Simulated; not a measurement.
Reaction (substitution at a C–C bond): `NC(O)(F)C=S` + CH₃OH → `COC(N)(O)F` + `C=S`

Gas-phase electronic energies from the program, PBE0-D4/def2-TZVP geometries. CBS: MP2 limit from def2 TZ/QZ plus the TZ coupled-cluster correction, frozen cores. This one scheme is used for every species. Functionals use def2-TZVPP. B3LYP here is the variant with VWN-RPA as its local correlation; programs differ in this. One conformer a species, not always the lowest.

Q: Is it downhill or uphill in electronic energy at CCSD(T)/CBS, and by how much? (An estimate is asked.)

A: The calculation gave: Downhill: ΔE = -14.0 kJ/mol.

Q: What do these levels give: B2PLYP, B3LYP, MP2/def2-TZVPP, SCS-MP2/def2-TZVPP, SCS-MP2/def2-QZVPP, MP2/CBS(def2)? (Best estimate.)

A: Computed: B2PLYP -15.8, B3LYP -16.2, MP2/def2-TZVPP -11.3, SCS-MP2/def2-TZVPP -14.3, SCS-MP2/def2-QZVPP -11.6, MP2/CBS(def2) -6.8 kJ/mol.

Largest T1 diagnostic among the species: 0.016.

In def2-TZVPP, CCSD(T) changes the Hartree–Fock value by +12.1 kJ/mol (the triples alone add +1.4 kJ/mol) and MP2 changes it by +19.3 kJ/mol. From PBE to PBE0 (25 % exact exchange), in def2-TZVPP and without D4, ΔE moves by −4.6 kJ/mol.

Wall times of runs on species here (4 to 12 atoms): PBE0-D4/def2-TZVPP single point (4 runs), 0.6 to 3.3 s each; CCSD(T)/def2-TZVPP single point (4 runs), 1.8 s to 5.4 min each. They ran on 2 to 4 threads of Arm Neoverse V1 or Arm Neoverse V2 (where recorded). Some hosts were shared with other jobs. The program was a development build.
